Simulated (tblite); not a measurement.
C$_{2}$H$_{6}$OS, charge -1, doublet, at the geometry of the source list (a state made from the parent by changing its charge; the spin is typed, not shown lowest); IPEA1-xTB (tblite).

The tblite input:
```
$ tblite run mol.xyz --method ipea1 --charge -1 --spin 1 --json tblite.json --no-restart

# file mol.xyz
10

C     -1.28830000     0.15540000    -0.46690000
S     -0.07740000    -1.06060000     0.22600000
C      1.37230000     0.08370000     0.10760000
O     -0.38780000    -1.16770000     1.65000000
H     -2.27000000    -0.30610000    -0.43540000
H     -1.01340000     0.37560000    -1.49180000
H     -1.28760000     1.05350000     0.14070000
H      1.16740000     0.98730000     0.67080000
H      2.22850000    -0.42740000     0.53590000
H      1.55620000     0.30630000    -0.93700000
```

Q: What does tblite print? Leave out banner, timings and long lists.

A: 
```
xTB calculator
 | screened Coulomb repulsion
 | Coulomb electrostatics
 |  * isotropic Klopman-Ohno-Mataga-Nishimoto electrostatics
 |  * onsite third-order electrostatics
 | DFT-D3(BJ) dispersion correction

halogen bonding energy    0.0000000000000E+00 Eh
repulsion energy          1.9454619060982E-01 Eh
dispersion energy        -3.0464446536922E-03 Eh
number of electrons       2.7000000000000E+01 e
integral cutoff           4.0000000000000E+01 bohr

------------------------------------------------------------
  cycle        total energy    energy error   density error
------------------------------------------------------------
      1     -16.32354411688  -1.6515044E+01   4.5079046E-01
      2     -16.39401860473  -7.0474488E-02   3.6578297E-01
      3     -16.69665046073  -3.0263186E-01   2.2438389E-01
      4     -16.59751241668   9.9138044E-02   1.5682064E-01
      5     -16.77023942855  -1.7272701E-01   5.0585656E-02
      6     -16.77894580589  -8.7063773E-03   2.3870484E-02
      7     -16.77980993743  -8.6413154E-04   1.2486311E-02
      8     -16.77854557335   1.2643641E-03   1.8602136E-02
      9     -16.77937364040  -8.2806705E-04   1.3686864E-02
     10     -16.78019038036  -8.1673995E-04   4.7435065E-03
     11     -16.78024074824  -5.0367887E-05   3.0185573E-03
     12     -16.78026416855  -2.3420309E-05   2.0442990E-03
     13     -16.78028465984  -2.0491290E-05   3.7921179E-04
     14     -16.78028513423  -4.7438396E-07   2.5413058E-04
     15     -16.78028550850  -3.7427682E-07   3.1843108E-05
     16     -16.78028551298  -4.4829989E-09   9.9477673E-06
------------------------------------------------------------

electronic energy        -1.6971785258941E+01 Eh
total energy             -1.6780285512985E+01 Eh

Post processing:
 | Mayer-Wiberg bond orders

[Info] JSON dump of results written to 'tblite.json'
```
